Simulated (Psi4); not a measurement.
**UOMP2/def2-SVPD (density fitting for correlation) run of C2H5B (SMILES B[C]C)**

What is the vertical triplet–singlet gap of C2H5B at UOMP2/def2-SVPD (density fitting for correlation)? 

The calculation is run with Psi4 1.11.

1 further run of the same task is left out (set aside as unsound or not needed).

## (1) The system as given

C2H5B: 8 atoms, total charge 0, spin state triplet. As SMILES, `B[C]C`. The coordinates come from a GFN2-xTB relaxation.

Bond lengths: B1–C2 1.465 Å, C2–C3 1.439 Å, B1–H4 1.176 Å, B1–H5 1.183 Å, C3–H6 1.100 Å, C3–H7 1.096 Å, C3–H8 1.096 Å. Angles: B1–C2–C3 151.7°, C2–B1–H4 121.6°, C2–B1–H5 120.4°, C2–C3–H6 113.0°, C2–C3–H7 109.6°, C2–C3–H8 111.2°, H4–B1–H5 118.0°, H6–C3–H7 107.7°, H6–C3–H8 108.2°, H7–C3–H8 106.8°.

## (2) The energy at UOMP2/def2-SVPD (density fitting for correlation)

run.py

```python
import numpy as np
from ase.calculators.psi4 import Psi4
from ase import Atoms

mol = Atoms(['B', 'C', 'C', 'H', 'H', 'H', 'H', 'H'], positions=[
    [-0.914510, 0.882590, -0.947350],
    [-0.207300, -0.217660, -0.286340],
    [0.690410, -0.725130, 0.716830],
    [-1.627420, 0.694220, -1.863460],
    [-0.781470, 1.994140, -0.565440],
    [0.887250, -0.003600, 1.522990],
    [1.651170, -0.979070, 0.255000],
    [0.301870, -1.645470, 1.167750],
])
calc = Psi4(atoms=mol, method='omp2', basis='def2-SVPD', memory='1600MB', num_threads=1, charge=0, multiplicity=3, label='calc', reference='uhf')
calc.psi4.set_options({'puream': True, 'e_convergence': 1e-09, 'd_convergence': 1e-08, 'scf_type': 'pk', 'num_frozen_docc': 3, 'maxiter': 200})
mol.calc = calc

print(f'energy: {mol.get_potential_energy():.6f} eV')
```

Run with:

```console
$ python run.py
```

calc.dat:

```text
[...]
  Running in c1 symmetry.
[...]
  Nuclear repulsion =   56.276453619193667
[...]
  Multiplicity = 3
[...]
  Nalpha       = 12
  Nbeta        = 10
[...]
    Number of basis functions: 100
[...]
   @UHF iter   1:  -103.05720219134264   -8.85362e-01   2.92159e-03 DIIS/ADIIS
[...]
   @UHF iter  14:  -103.15977674235606   -1.24061e-11   9.73295e-09 DIIS
[...]
   @S^2 Observed:                2.019025684E+00
[...]
    Orbital Energies [Eh]
    ---------------------
    Alpha Occupied:
       1A    -11.253263     2A    -11.244137     3A     -7.593228
       4A     -1.053679     5A     -0.855817     6A     -0.662584
       7A     -0.610346     8A     -0.603595     9A     -0.547863
      10A     -0.506395    11A     -0.387700    12A     -0.359890
    Alpha Virtual:
      13A      0.078071    14A      0.116274    15A      0.122339
      16A      0.149921    17A      0.179551    18A      0.187255
      19A      0.198635    20A      0.199499    21A      0.214607
      22A      0.236556    23A      0.254320    24A      0.265230
      25A      0.273136    26A      0.287950    27A      0.327113
[...]
  @UHF Final Energy:  -103.15977674235606
   => Energetics <=
    Nuclear Repulsion Energy =             56.2764536191936671
    One-Electron Energy =                -248.6177170346092566
    Two-Electron Energy =                  89.1814866730595384
    Total Energy =                       -103.1597767423560583
  UHF NO Occupations:
  HONO-2 :   10  A 1.9940324
  HONO-1 :   11  A 1.0000000
[...]
 Multipole Moments:
 ------------------------------------------------------------------------------------
     Multipole            Electronic (a.u.)      Nuclear  (a.u.)        Total (a.u.)
 ------------------------------------------------------------------------------------
 L = 1.  Multiply by 2.5417464519 to convert [e a0] to [Debye]
 Dipole X            :         -1.2584538            1.6341820            0.3757282
 Dipole Y            :          0.3570399           -0.6420239           -0.2849840
 Dipole Z            :         -1.4436638            1.8301451            0.3864813
 Magnitude           :                                                    0.6097174
[...]
	Warning: cc_lambda option is changed to TRUE
	For this residual convergence, default PCG convergence is:     1.00e-07
[...]
	DF-SCS-MP2 Total Energy (a.u.)     :  -103.48779236046256
	DF-SOS-MP2 Total Energy (a.u.)     :  -103.48937798888359
[...]
	DF-SCS-OMP2 Total Energy (a.u.)    :  -103.49183410738509
	DF-SOS-OMP2 Total Energy (a.u.)    :  -103.46684749078035
	DF-SCS(N)-OMP2 Total Energy (a.u.) :  -103.28606420380504
[...]
	DF-OMP2 Total Energy (a.u.)        :  -103.48968857021666
[...]
```

On the terminal:

```text
energy: -2816.097865 eV
```

It took 27 s on 1 thread of Intel Xeon 6975P-C (Granite Rapids), shared host; peak memory 0.39 GiB.

## (3) The singlet, same level

input.json

```json
{
  "schema_name": "qcschema_input",
  "schema_version": 1,
  "molecule": {
    "schema_name": "qcschema_molecule",
    "schema_version": 2,
    "symbols": ["B", "C", "C", "H", "H", "H", "H", "H"],
    "geometry": [-1.72817344, 1.66785338, -1.79023204, -0.39174023, -0.41131779, -0.54110418, 1.30468581, -1.3702971, 1.35461238, -3.07537809, 1.31188567, -3.52142904, -1.47676427, 3.76837845, -1.06852674, 1.6766595, -0.00680301, 2.87803399, 3.12025909, -1.85017416, 0.48188016, 0.57045163, -3.10948765, 2.20672768],
    "molecular_charge": 0,
    "molecular_multiplicity": 1,
    "fix_symmetry": "c1"
  },
  "driver": "energy",
  "model": {
    "method": "omp2",
    "basis": "def2-SVPD"
  },
  "keywords": {
    "reference": "rhf",
    "puream": true,
    "e_convergence": 1e-09,
    "d_convergence": 1e-08,
    "scf_type": "pk",
    "num_frozen_docc": 3
  }
}
```

Run with:

```console
$ psi4 --qcschema input.json -n 1 --memory 1600MB
```

stdout:

```text
[...]
  Running in c1 symmetry.
[...]
  Nuclear repulsion =   56.276453647257775
[...]
  Multiplicity = 1
[...]
  Nalpha       = 11
  Nbeta        = 11
[...]
    Number of basis functions: 100
[...]
   @RHF iter   1:  -103.02869464043866   -8.56854e-01   3.01227e-03 ADIIS/DIIS
[...]
   @RHF iter  15:  -103.12314996781555   -3.48166e-12   2.41563e-09 DIIS
[...]
    Orbital Energies [Eh]
    ---------------------
    Doubly Occupied:
       1A    -11.284676     2A    -11.265486     3A     -7.571667
       4A     -1.039395     5A     -0.814388     6A     -0.651588
       7A     -0.600391     8A     -0.598636     9A     -0.530614
      10A     -0.476964    11A     -0.329390
[...]
  @RHF Final Energy:  -103.12314996781555
   => Energetics <=
    Nuclear Repulsion Energy =             56.2764536472577745
    One-Electron Energy =                -248.4728149417209693
    Two-Electron Energy =                  89.0732113266476517
    Total Energy =                       -103.1231499678155501
[...]
 Multipole Moments:
 ------------------------------------------------------------------------------------
     Multipole            Electronic (a.u.)      Nuclear  (a.u.)        Total (a.u.)
 ------------------------------------------------------------------------------------
 L = 1.  Multiply by 2.5417464519 to convert [e a0] to [Debye]
 Dipole X            :         -1.1128876            1.6341820            0.5212944
 Dipole Y            :          0.0996771           -0.6420239           -0.5423468
 Dipole Z            :         -1.2479197            1.8301451            0.5822254
 Magnitude           :                                                    0.9512488
[...]
	Warning: cc_lambda option is changed to TRUE
	For this residual convergence, default PCG convergence is:     1.00e-07
[...]
	DF-MP2 Total Energy (a.u.)         :  -103.48030315409004
[...]
	DF-MP2 Total Energy (a.u.)         :  -103.49101758995873
[...]
	DF-OMP2 Total Energy (a.u.)        :  -103.49101758986406
[...]
```

The result, in JSON:

```text
{
 "driver": "energy",
 "model": {
  "method": "omp2",
  "basis": "def2-SVPD"
 },
 "success": true,
 "return_result": -103.49101758986406,
 "properties": {
  "calcinfo_nbasis": 100,
  "calcinfo_nmo": 100,
  "calcinfo_nalpha": 11,
  "calcinfo_nbeta": 11,
  "calcinfo_natom": 8,
  "nuclear_repulsion_energy": 56.276453647257775,
  "return_energy": -103.49101758986406,
  "scf_one_electron_energy": -248.47281494172097,
  "scf_two_electron_energy": 89.07321132664765,
  "scf_dipole_moment": [0.5212943818135534, -0.5423468037048064, 0.5822253868313618],
  "scf_total_energy": -103.12314996781555,
  "scf_iterations": 15,
  "mp2_singles_energy": 0.0,
  "mp2_doubles_energy": -0.35715318627449144,
  "mp2_correlation_energy": -0.35715318627448767,
  "mp2_total_energy": -103.48030315409004
 }
}
```

Run time: 13 s. Hardware: 1 thread of Intel Xeon 6975P-C (Granite Rapids), shared host; peak memory 0.38 GiB.

## (4) Results

At UOMP2/def2-SVPD (density fitting for correlation), 3 core orbitals frozen:

| quantity | value |
| --- | --- |
| triplet: total energy | -103.48969 Eh |
| triplet: HOMO energy (Hartree–Fock orbitals) (highest over α and β) | -9.79 eV |
| triplet: LUMO energy (Hartree–Fock orbitals) (lowest over α and β) | 1.19 eV |
| triplet: correlation energy (3 core orbitals frozen) | -329.9 mEh |
| triplet: ⟨S²⟩ of the reference determinant | 2.019 |
| singlet: total energy | -103.49102 Eh |
| singlet: HOMO energy (Hartree–Fock orbitals) | -8.96 eV |
| singlet: LUMO energy (Hartree–Fock orbitals) | 1.04 eV |
| singlet: HOMO–LUMO gap (Hartree–Fock orbitals) | 10.01 eV |
| singlet: correlation energy (3 core orbitals frozen) | -367.9 mEh |
| vertical energy of the singlet above the triplet | -0.036 eV |

At this shape the singlet lies 0.04 eV (0.8 kcal/mol) below the triplet.
